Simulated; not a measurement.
```yaml
crystal:
  periodic: [false, false, false]
  atoms:
    - {symbol: C, position_ang: [-1.303381, 0.344371, 0.489899]}
    - {symbol: N, position_ang: [-0.160011, -0.252339, -0.270207]}
    - {symbol: C, position_ang: [0.615080, -1.177334, 0.526304]}
    - {symbol: C, position_ang: [0.592951, 0.682835, -1.001066]}
    - {symbol: F, position_ang: [1.270029, 1.574546, -0.292210]}
    - {symbol: H, position_ang: [-1.838509, 0.990920, -0.230831]}
    - {symbol: H, position_ang: [-1.896580, -0.481792, 0.720538]}
    - {symbol: H, position_ang: [-0.980823, 0.925152, 1.304825]}
    - {symbol: H, position_ang: [1.442429, -1.617824, -0.068326]}
    - {symbol: H, position_ang: [-0.033289, -1.947316, 0.835377]}
    - {symbol: H, position_ang: [1.041380, -0.707169, 1.407524]}
    - {symbol: H, position_ang: [1.369299, 0.076722, -1.642486]}
    - {symbol: H, position_ang: [-0.042929, 1.265982, -1.714758]}
basis:
  gaussian: {orbitals: x2c-TZVPPall, fitting: {mean_field: cc-pVTZ-jkfit}, point_charges: [{charge: 2.00, position_ang: [5.639, -0.029, -0.773]}]}
magnetization: {spin_polarized: true, initial_magnetization: 1}
hamiltonian: {xc: {name: B2GP-PLYP}, pseudopotentials: {relativity: none}}
output: {forces: true}
```

```sh
$ dft run in.yaml --threads 4 --pin off --events-out ev --progress --plain --max-ram 10444MiB
```

Output, abridged:

```
Error: a molecule whose nuclei and cores have a total charge of 42 cannot have a net charge of 0 together with 1 unpaired electrons
```

Question: Something in this input is off. What?

Answer: The number of unpaired electrons doesn't fit the electron count. The input was rejected before any iteration.
